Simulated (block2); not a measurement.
# DMRG/STO-3G run of HNC (SMILES [C-]#[NH+])

Aim: the vertical ionisation energy of HNC at DMRG/STO-3G, from 2 runs. 

Program for the calculation: block2 0.5.4.

5 further runs of the same task are left out: 2 that didn't finish, 3 set aside as unsound or not needed.

### Step 1. The system as given

HNC: 3 atoms, total charge 0, spin state singlet. SMILES: `[C-]#[NH+]`. Geometry: relaxed at PBE0-D4/def2-TZVP.

Bond lengths: C1–N2 1.163 Å, N2–H3 0.997 Å. Angles: C1–N2–H3 180.0°.

### Step 2. The energy at DMRG/STO-3G

job.py reads:

```python
import numpy as np
from pyscf import cc, dft, gto, mcscf, mp, scf
from pyblock2._pyscf.ao2mo import integrals as itg
from pyblock2.driver.core import DMRGDriver, SymmetryTypes

geom = """
C     -0.623470     0.883520    -0.241540
N      0.031410    -0.044070     0.012200
H      0.592060    -0.839450     0.229340
"""
mol = gto.M(
    atom=geom,
    basis="sto-3g",
    verbose=3,
    max_memory=2000,
)
print("nao                      = %d" % (mol.nao))
mf = scf.RHF(mol)
mf.conv_tol = 1e-10
mf.max_cycle = 200
mf.kernel()
if not mf.converged:
    mf = mf.newton().run(mf.mo_coeff, mf.mo_occ)
print(f"E(SCF)                   = {mf.e_tot:.10f}")
ref = mf
pt = mp.MP2(ref, frozen=2).run()
mycc = cc.CCSD(ref, frozen=2)
mycc.max_cycle = 150
mycc.kernel()
print("E(MP2)                   = %.10f" % (pt.e_tot))
if mycc.converged:
    print(f"E(CCSD)                  = {mycc.e_tot:.10f}")
    print(f"E(CCSD(T))               = {mycc.e_tot + mycc.ccsd_t():.10f}")
    print(f"T1 diagnostic            = {mycc.get_t1_diagnostic():.4f}")
ks = dft.RKS(mol, xc="camb3lyp").set(conv_tol=1e-9, verbose=3).run()
if ks.converged:
    print(f"E(CAM-B3LYP)             = {ks.e_tot:.8f}")
ks = dft.RKS(mol, xc="wb97x").set(conv_tol=1e-9, verbose=3).run()
if ks.converged:
    print(f"E(wB97X)                 = {ks.e_tot:.8f}")
ks = dft.RKS(mol, xc="pbe").set(conv_tol=1e-9, verbose=3).run()
if ks.converged:
    print(f"E(PBE)                   = {ks.e_tot:.8f}")
occ_no, mo = mcscf.addons.make_natural_orbitals(mp.MP2(mf, frozen=2).run())
mf.mo_coeff = mo
ncas, n_elec, spin, ecore, h1e, g2e, orb_sym = itg.get_rhf_integrals(mf, ncore=2, ncas=9, pg_symm=False, g2e_symm=1)
dmrg = DMRGDriver(scratch="./tmp", symm_type=SymmetryTypes.SU2, stack_mem=1500 << 20, n_threads=1)
idx = dmrg.orbital_reordering(h1e, g2e, method="gaopt")
print("orbital order:", idx.tolist())
h1e = h1e[np.ix_(idx, idx)]
g2e = g2e[np.ix_(idx, idx, idx, idx)]
orb_sym = np.array(orb_sym)[idx]
dmrg.initialize_system(n_sites=ncas, n_elec=n_elec, spin=spin, orb_sym=orb_sym)
mpo = dmrg.get_qc_mpo(h1e=h1e, g2e=g2e, ecore=ecore, iprint=0)
occs = np.array([1.8] * 5 + [0.2] * 4)[idx]
psi = dmrg.get_random_mps(tag="GS", bond_dim=75, nroots=1, occs=occs)
bond_dims = [75] * 4 + [100] * 2
noises = [0.0001] * 4 + [1e-05] * 2 + [0]
thrds = [1e-07] * 6
e = dmrg.dmrg(mpo, psi, n_sweeps=12, tol=1e-07, bond_dims=bond_dims, noises=noises, thrds=thrds, iprint=1)
ms, dws, es = dmrg.get_dmrg_results()
print("max discarded weight     = %.3e" % (dws[-1]))
print("final energy             = %.10f" % (e))
dm1 = dmrg.get_1pdm(psi)
print("natural occupations      =", np.round(np.linalg.eigvalsh(dm1)[::-1], 5).tolist())
c_act = mf.mo_coeff[:, 2:11][:, idx]
dm_ao = c_act @ dm1 @ c_act.T + 2 * mf.mo_coeff[:, :2] @ mf.mo_coeff[:, :2].T
print("dipole / D               =", np.round(scf.hf.dip_moment(mol, dm_ao, verbose=0), 4).tolist())
print("largest bipartite entropy = %.4f" % (max(dmrg.get_bipartite_entanglement(psi))))
csf, coef = dmrg.get_csf_coefficients(psi, cutoff=0.05, iprint=1)
print(f"c0^2                     = {np.max(np.abs(coef)) ** 2:.4f}")
ci = mcscf.CASCI(mf, 9, (5, 5))
ci.fix_spin_(ss=0)
ci.fcisolver.conv_tol = 1e-10
ci.fcisolver.max_cycle = 200
ci.kernel()
print(f"exact diagonalisation    = {ci.e_tot:.10f}")
```

Run with:

```console
python job.py
```

The log of the run:

```text
nao                      = 11
converged SCF energy = -91.6440879779318
E(SCF)                   = -91.6440879779
E(RMP2) = -91.7703477207643  E_corr = -0.126259742832519
E(SCS-RMP2) = -91.7708369658702  E_corr = -0.126748987938441
E(CCSD) = -91.78165131011095  E_corr = -0.1375633321791455
E(MP2)                   = -91.7703477208
E(CCSD)                  = -91.7816513101
CCSD(T) correction = -0.00544020183014298
E(CCSD(T))               = -91.7870915119
T1 diagnostic            = 0.0199
converged SCF energy = -92.1085263418611
E(CAM-B3LYP)             = -92.10852634
converged SCF energy = -92.1519284907296
E(wB97X)                 = -92.15192849
converged SCF energy = -92.0501644936835
E(PBE)                   = -92.05016449
E(RMP2) = -91.7703477207643  E_corr = -0.126259742832519
E(SCS-RMP2) = -91.7708369658702  E_corr = -0.126748987938441
orbital order: [5, 4, 2, 7, 0, 1, 8, 3, 6]

Sweep =    0 | Direction =  forward | Bond dimension =   75 | Noise =  1.00e-04 | Dav threshold =  1.00e-07
Time elapsed =      0.144 | E =     -91.7729230851 | DW = 2.48340e-09

Sweep =    1 | Direction = backward | Bond dimension =   75 | Noise =  1.00e-04 | Dav threshold =  1.00e-07
Time elapsed =      0.371 | E =     -91.7877385169 | DE = -1.48e-02 | DW = 2.36470e-07

Sweep =    2 | Direction =  forward | Bond dimension =   75 | Noise =  1.00e-04 | Dav threshold =  1.00e-07
Time elapsed =      0.578 | E =     -91.7880694707 | DE = -3.31e-04 | DW = 4.57245e-07

Sweep =    3 | Direction = backward | Bond dimension =   75 | Noise =  1.00e-04 | Dav threshold =  1.00e-07
Time elapsed =      0.770 | E =     -91.7880742263 | DE = -4.76e-06 | DW = 5.17377e-07

Sweep =    4 | Direction =  forward | Bond dimension =  100 | Noise =  1.00e-05 | Dav threshold =  1.00e-07
Time elapsed =      0.997 | E =     -91.7880747232 | DE = -4.97e-07 | DW = 1.16562e-08

Sweep =    5 | Direction = backward | Bond dimension =  100 | Noise =  1.00e-05 | Dav threshold =  1.00e-07
Time elapsed =      1.229 | E =     -91.7880747224 | DE = 8.42e-10 | DW = 1.32374e-08

Sweep =    6 | Direction =  forward | Bond dimension =  100 | Noise =  0.00e+00 | Dav threshold =  1.00e-08
Time elapsed =      1.475 | E =     -91.7880747378 | DE = -1.55e-08 | DW = 6.48849e-16

max discarded weight     = 6.488e-16
final energy             = -91.7880747378
natural occupations      = [1.98894, 1.97985, 1.96658, 1.94307, 1.94307, 0.07023, 0.07022, 0.02464, 0.0134]
dipole / D               = [1.5595, -2.2112, 0.6041]
largest bipartite entropy = 0.2788
mps center changed (temporarily)
DTRIE T =      0.001
Number of CSF =          6 (cutoff =      0.05)
Sum of weights of included CSF =    0.959723735271360

CSF          0 022022020  =    0.954402479570059
CSF          1 +-20220+-  =   -0.125812079124883
CSF          2 022022002  =   -0.110604453176557
CSF          3 202022020  =   -0.110602936404615
CSF          4 +-+-22020  =   -0.065363237386100
CSF          5 02+-220+-  =   -0.065362493853572
c0^2                     = 0.9109
CASCI E = -91.7880747391530  E(CI) = -28.3008636558067  S^2 = 0.0000000
exact diagonalisation    = -91.7880747392
```

It took 6.3 s on 1 thread of AMD EPYC 7R43 (Zen 3), shared host; peak memory 0.27 GiB.

### Step 3. The doublet cation: a single-point energy at DMRG/STO-3G

run_dmrg.py reads:

```python
import numpy as np
from pyscf import cc, dft, gto, mp, scf
from pyblock2._pyscf.ao2mo import integrals as itg
from pyblock2.driver.core import DMRGDriver, SymmetryTypes
from scipy.stats import linregress

geom = """
C     -1.17818755     1.66961083    -0.45644445
N      0.05935630    -0.08328023     0.02305466
H      1.11883125    -1.58633060     0.43338979
"""
mol = gto.M(
    atom=geom,
    basis="sto-3g",
    unit="bohr",
    charge=1,
    spin=1,
    verbose=3,
)
print("nao                     : %d" % (mol.nao))
mf = scf.UHF(mol)
mf.conv_tol = 1e-10
mf.max_cycle = 200
mf.kernel()
if not mf.converged:
    mf = mf.newton().run(mf.mo_coeff, mf.mo_occ)
# make sure the determinant is stable
for _ in range(5):
    mo, _, ok, _ = mf.stability(return_status=True)
    if ok:
        break
    mf.kernel(mf.make_rdm1(mo, mf.mo_occ))
print(f"SCF energy              : {mf.e_tot:.10f}")
print(f"<S^2> of the reference  : {mf.spin_square()[0]:.4f}")
# MP2, CCSD and CCSD(T) with the same frozen core
ref = mf
pt = mp.MP2(ref, frozen=2).run()
mycc = cc.CCSD(ref, frozen=2)
mycc.max_cycle = 150
mycc.kernel()
print("E(MP2)                  : %.10f" % (pt.e_tot))
if mycc.converged:
    print(f"E(CCSD)                 : {mycc.e_tot:.10f}")
    print("E(CCSD(T))              : %.10f" % (mycc.e_tot + mycc.ccsd_t()))
# a few density functionals on the same geometry and basis
ks = dft.UKS(mol, xc="camb3lyp").set(conv_tol=1e-9, verbose=3).run(mf.make_rdm1())
if ks.converged:
    print(f"E(CAM-B3LYP)            : {ks.e_tot:.8f}")
ks = dft.UKS(mol, xc="wb97x").set(conv_tol=1e-9, verbose=3).run(mf.make_rdm1())
if ks.converged:
    print("E(wB97X)                : %.8f" % (ks.e_tot))
ks = dft.UKS(mol, xc="pbe").set(conv_tol=1e-9, verbose=3).run(mf.make_rdm1())
if ks.converged:
    print(f"E(PBE)                  : {ks.e_tot:.8f}")
ncas, n_elec, spin, ecore, h1e, g2e, orb_sym = itg.get_uhf_integrals(mf, ncore=2, ncas=9, pg_symm=False, g2e_symm=8)
drv = DMRGDriver(scratch="./tmp", symm_type=SymmetryTypes.SZ, stack_mem=1500 << 20, n_threads=1)
drv.initialize_system(n_sites=ncas, n_elec=n_elec, spin=spin, orb_sym=orb_sym)
mpo = drv.get_qc_mpo(h1e=h1e, g2e=g2e, ecore=ecore, iprint=1)
mps = drv.get_random_mps(tag="GS", bond_dim=18, nroots=1)
bond_dims = [18] * 3 + [37] * 3 + [75] * 2 + [150] * 3
noises = [0.001] * 3 + [0.0001] * 3 + [0.0001] * 2 + [1e-05] * 3 + [0]
thrds = [1e-08] * 11
e = drv.dmrg(mpo, mps, n_sweeps=17, tol=1e-06, bond_dims=bond_dims, noises=noises, thrds=thrds, iprint=1)
ms, dws, es = drv.get_dmrg_results()
print("max discarded weight    : %.3e" % (dws[-1]))
print(f"E(final)                : {e:.10f}")
dm1 = drv.get_1pdm(mps)
print("occupation numbers      :", np.round(np.concatenate([np.linalg.eigvalsh(x)[::-1] for x in dm1]), 5).tolist())
print("single-orbital entropies:", np.round(drv.get_orbital_entropies(mps, orb_type=1), 4).tolist())
print("max block entropy       : %.4f" % (max(drv.get_bipartite_entanglement(mps))))
# extrapolation to zero discarded weight
mps = drv.adjust_mps(mps, dot=2)[0]
back = [90, 75, 60, 45]
drv.dmrg(mpo, mps, n_sweeps=4 * len(back), tol=0, bond_dims=[m for m in back for _ in range(4)], noises=[0] * (4 * len(back)), thrds=[1e-9] * (4 * len(back)), iprint=1)
ms, dws, es = drv.get_dmrg_results()
ms, dws, es = ms[3::4], dws[3::4], np.array(es)[3::4, 0]
fit = linregress(dws, es)
print("M values                :", np.round(ms, 1).tolist())
print("DW(M)                   :", np.round(dws, 12).tolist())
print("energies at each M      :", np.round(es, 9).tolist())
print("extrapolated energy     : %.8f" % (fit.intercept))
print("error estimate          : %.3e" % (abs(fit.intercept - es.min()) / 5))
```

Run with:

```console
python run_dmrg.py
```

The log of the run:

```text
nao                     : 11

converged SCF energy = -91.3197070641895  <S^2> = 1.2372365  2S+1 = 2.4390461
<class 'pyscf.scf.uhf.UHF'> wavefunction is stable in the internal stability analysis
SCF energy              : -91.3197070642
<S^2> of the reference  : 1.2372
E(UMP2) = -91.413675006586  E_corr = -0.0939679423965096
E(SCS-UMP2) = -91.4116753689901  E_corr = -0.0919683048005343
E(UCCSD) = -91.45787593779906  E_corr = -0.1381688736095123
E(MP2)                  : -91.4136750066
E(CCSD)                 : -91.4578759378
UCCSD(T) correction = -0.00145589421364952
E(CCSD(T))              : -91.4593318320
converged SCF energy = -91.7178525223256  <S^2> = 0.78954533  2S+1 = 2.0391619
E(CAM-B3LYP)            : -91.71785252
converged SCF energy = -91.7605530952942  <S^2> = 0.80121446  2S+1 = 2.050575
E(wB97X)                : -91.76055310
converged SCF energy = -91.6636111337056  <S^2> = 0.7783442  2S+1 = 2.0281461
E(PBE)                  : -91.66361113
integral symmetrize error =  0.0
integral cutoff error =  0.0
mpo terms =      10854

Build MPO | Nsites =     9 | Nterms =      10854 | Algorithm = FastBIP | Cutoff = 1.00e-20
 Site =     0 /     9 .. Mmpo =    26 DW = 0.00e+00 NNZ =       26 SPT = 0.0000 Tmvc = 0.001 T = 0.004
 Site =     1 /     9 .. Mmpo =    78 DW = 0.00e+00 NNZ =      375 SPT = 0.8151 Tmvc = 0.001 T = 0.003
 Site =     2 /     9 .. Mmpo =   122 DW = 0.00e+00 NNZ =      783 SPT = 0.9177 Tmvc = 0.001 T = 0.004
 Site =     3 /     9 .. Mmpo =   182 DW = 0.00e+00 NNZ =     1295 SPT = 0.9417 Tmvc = 0.001 T = 0.004
 Site =     4 /     9 .. Mmpo =   182 DW = 0.00e+00 NNZ =     5323 SPT = 0.8393 Tmvc = 0.001 T = 0.007
 Site =     5 /     9 .. Mmpo =   122 DW = 0.00e+00 NNZ =     1295 SPT = 0.9417 Tmvc = 0.001 T = 0.003
 Site =     6 /     9 .. Mmpo =    78 DW = 0.00e+00 NNZ =      783 SPT = 0.9177 Tmvc = 0.000 T = 0.002
 Site =     7 /     9 .. Mmpo =    26 DW = 0.00e+00 NNZ =      375 SPT = 0.8151 Tmvc = 0.000 T = 0.001
 Site =     8 /     9 .. Mmpo =     1 DW = 0.00e+00 NNZ =       26 SPT = 0.0000 Tmvc = 0.000 T = 0.000
Ttotal =      0.028 Tmvc-total = 0.006 MPO bond dimension =   182 MaxDW = 0.00e+00
NNZ =        10281 SIZE =       100672 SPT = 0.8979

Rank =     0 Ttotal =      0.028 MPO method = FastBipartite bond dimension =     182 NNZ =        10281 SIZE =       100672 SPT = 0.8979

Sweep =    0 | Direction =  forward | Bond dimension =   18 | Noise =  1.00e-03 | Dav threshold =  1.00e-08
Time elapsed =      0.125 | E =     -91.3905559382 | DW = 3.00732e-04

Sweep =    1 | Direction = backward | Bond dimension =   18 | Noise =  1.00e-03 | Dav threshold =  1.00e-08
Time elapsed =      0.203 | E =     -91.4158776358 | DE = -2.53e-02 | DW = 1.41274e-03

Sweep =    2 | Direction =  forward | Bond dimension =   18 | Noise =  1.00e-03 | Dav threshold =  1.00e-08
Time elapsed =      0.280 | E =     -91.4316944334 | DE = -1.58e-02 | DW = 2.96528e-03

Sweep =    3 | Direction = backward | Bond dimension =   37 | Noise =  1.00e-04 | Dav threshold =  1.00e-08
Time elapsed =      0.393 | E =     -91.4423657028 | DE = -1.07e-02 | DW = 5.69412e-05

Sweep =    4 | Direction =  forward | Bond dimension =   37 | Noise =  1.00e-04 | Dav threshold =  1.00e-08
Time elapsed =      0.550 | E =     -91.4480009947 | DE = -5.64e-03 | DW = 2.44858e-04

Sweep =    5 | Direction = backward | Bond dimension =   37 | Noise =  1.00e-04 | Dav threshold =  1.00e-08
Time elapsed =      0.712 | E =     -91.4505783845 | DE = -2.58e-03 | DW = 5.44676e-04

Sweep =    6 | Direction =  forward | Bond dimension =   75 | Noise =  1.00e-04 | Dav threshold =  1.00e-08
Time elapsed =      0.988 | E =     -91.4571272405 | DE = -6.55e-03 | DW = 1.63399e-04

Sweep =    7 | Direction = backward | Bond dimension =   75 | Noise =  1.00e-04 | Dav threshold =  1.00e-08
Time elapsed =      1.330 | E =     -91.4589206219 | DE = -1.79e-03 | DW = 1.95299e-04

Sweep =    8 | Direction =  forward | Bond dimension =  150 | Noise =  1.00e-05 | Dav threshold =  1.00e-08
Time elapsed =      1.980 | E =     -91.4613222009 | DE = -2.40e-03 | DW = 2.25386e-05

Sweep =    9 | Direction = backward | Bond dimension =  150 | Noise =  1.00e-05 | Dav threshold =  1.00e-08
Time elapsed =      2.730 | E =     -91.4614532275 | DE = -1.31e-04 | DW = 2.17731e-05

Sweep =   10 | Direction =  forward | Bond dimension =  150 | Noise =  1.00e-05 | Dav threshold =  1.00e-08
Time elapsed =      3.473 | E =     -91.4615509143 | DE = -9.77e-05 | DW = 2.29916e-05

Sweep =   11 | Direction = backward | Bond dimension =  150 | Noise =  0.00e+00 | Dav threshold =  1.00e-07
Time elapsed =      4.098 | E =     -91.4615431441 | DE = 7.77e-06 | DW = 1.95519e-05

Sweep =   12 | Direction =  forward | Bond dimension =  150 | Noise =  0.00e+00 | Dav threshold =  1.00e-07
Time elapsed =      4.757 | E =     -91.4615724230 | DE = -2.93e-05 | DW = 1.88768e-05

Sweep =   13 | Direction = backward | Bond dimension =  150 | Noise =  0.00e+00 | Dav threshold =  1.00e-07
Time elapsed =      5.369 | E =     -91.4615801726 | DE = -7.75e-06 | DW = 2.04178e-05

Sweep =   14 | Direction =  forward | Bond dimension =  150 | Noise =  0.00e+00 | Dav threshold =  1.00e-07
Time elapsed =      5.995 | E =     -91.4615825598 | DE = -2.39e-06 | DW = 2.07347e-05

Sweep =   15 | Direction = backward | Bond dimension =  150 | Noise =  0.00e+00 | Dav threshold =  1.00e-07
Time elapsed =      6.598 | E =     -91.4615825629 | DE = -3.06e-09 | DW = 2.07261e-05

max discarded weight    : 2.073e-05
E(final)                : -91.4615825629
occupation numbers      : [0.99282, 0.99124, 0.9717, 0.9605, 0.96049, 0.05317, 0.05315, 0.0105, 0.00644, 0.99279, 0.98767, 0.95004, 0.95002, 0.03705, 0.03705, 0.03141, 0.00896, 0.00502]
single-orbital entropies: [0.102, 0.1129, 0.3893, 0.4924, 0.3897, 0.4941, 0.494, 0.0982, 0.0787]
max block entropy       : 1.0702

Sweep =    0 | Direction =  forward | Bond dimension =   90 | Noise =  0.00e+00 | Dav threshold =  1.00e-09
Time elapsed =      0.559 | E =     -91.4615224970 | DW = 2.27898e-04

Sweep =    1 | Direction = backward | Bond dimension =   90 | Noise =  0.00e+00 | Dav threshold =  1.00e-09
Time elapsed =      1.035 | E =     -91.4608077970 | DE = 7.15e-04 | DW = 1.90147e-04

Sweep =    2 | Direction =  forward | Bond dimension =   90 | Noise =  0.00e+00 | Dav threshold =  1.00e-09
Time elapsed =      1.507 | E =     -91.4607441946 | DE = 6.36e-05 | DW = 1.57584e-04

Sweep =    3 | Direction = backward | Bond dimension =   90 | Noise =  0.00e+00 | Dav threshold =  1.00e-09
Time elapsed =      1.957 | E =     -91.4607441136 | DE = 8.10e-08 | DW = 1.57588e-04

Sweep =    4 | Direction =  forward | Bond dimension =   75 | Noise =  0.00e+00 | Dav threshold =  1.00e-09
Time elapsed =      2.354 | E =     -91.4604258108 | DE = 3.18e-04 | DW = 3.48145e-04

Sweep =    5 | Direction = backward | Bond dimension =   75 | Noise =  0.00e+00 | Dav threshold =  1.00e-09
Time elapsed =      2.707 | E =     -91.4601783740 | DE = 2.47e-04 | DW = 3.47958e-04

Sweep =    6 | Direction =  forward | Bond dimension =   75 | Noise =  0.00e+00 | Dav threshold =  1.00e-09
Time elapsed =      3.051 | E =     -91.4599739754 | DE = 2.04e-04 | DW = 2.86164e-04

Sweep =    7 | Direction = backward | Bond dimension =   75 | Noise =  0.00e+00 | Dav threshold =  1.00e-09
Time elapsed =      3.393 | E =     -91.4599740345 | DE = -5.91e-08 | DW = 2.86176e-04

Sweep =    8 | Direction =  forward | Bond dimension =   60 | Noise =  0.00e+00 | Dav threshold =  1.00e-09
Time elapsed =      3.699 | E =     -91.4594076840 | DE = 5.66e-04 | DW = 6.28629e-04

Sweep =    9 | Direction = backward | Bond dimension =   60 | Noise =  0.00e+00 | Dav threshold =  1.00e-09
Time elapsed =      3.985 | E =     -91.4588235910 | DE = 5.84e-04 | DW = 6.28657e-04

Sweep =   10 | Direction =  forward | Bond dimension =   60 | Noise =  0.00e+00 | Dav threshold =  1.00e-09
Time elapsed =      4.265 | E =     -91.4586843343 | DE = 1.39e-04 | DW = 5.49841e-04

Sweep =   11 | Direction = backward | Bond dimension =   60 | Noise =  0.00e+00 | Dav threshold =  1.00e-09
Time elapsed =      4.552 | E =     -91.4586843350 | DE = -6.22e-10 | DW = 5.49833e-04

Sweep =   12 | Direction =  forward | Bond dimension =   45 | Noise =  0.00e+00 | Dav threshold =  1.00e-09
Time elapsed =      4.791 | E =     -91.4579010895 | DE = 7.83e-04 | DW = 1.09011e-03

Sweep =   13 | Direction = backward | Bond dimension =   45 | Noise =  0.00e+00 | Dav threshold =  1.00e-09
Time elapsed =      5.006 | E =     -91.4565079385 | DE = 1.39e-03 | DW = 1.05682e-03

Sweep =   14 | Direction =  forward | Bond dimension =   45 | Noise =  0.00e+00 | Dav threshold =  1.00e-09
Time elapsed =      5.199 | E =     -91.4557615931 | DE = 7.46e-04 | DW = 7.63937e-04

Sweep =   15 | Direction = backward | Bond dimension =   45 | Noise =  0.00e+00 | Dav threshold =  1.00e-09
Time elapsed =      5.409 | E =     -91.4557362196 | DE = 2.54e-05 | DW = 7.53661e-04

M values                : [90, 75, 60, 45]
DW(M)                   : [0.000157587997, 0.000286175543, 0.000549833023, 0.0007536611]
energies at each M      : [-91.460744114, -91.459974035, -91.458684335, -91.45573622]
extrapolated energy     : -91.46226474
error estimate          : 3.041e-04
```

Wall time 17 s (1 thread of AMD EPYC 7R43 (Zen 3), shared host); peak memory 0.32 GiB.

### Step 4. What came out

At DMRG/STO-3G, 2 core orbitals frozen:

| quantity | value |
| --- | --- |
| run 1, DMRG/STO-3G: total energy | -91.78807 Eh |
| run 1, DMRG/STO-3G: dipole moment (of the density that the program reports) | 2.77 D |
| run 1, DMRG/STO-3G: T1 diagnostic of the CCSD step | 0.020 |
| doublet cation: total energy | -91.46158 Eh |
| vertical ionisation energy (to the doublet cation) | 8.884 eV |

What this shows: The vertical ionisation energy comes to 8.88 eV (857 kJ/mol). In a minimal basis such a difference can be off by several eV, whatever the method.
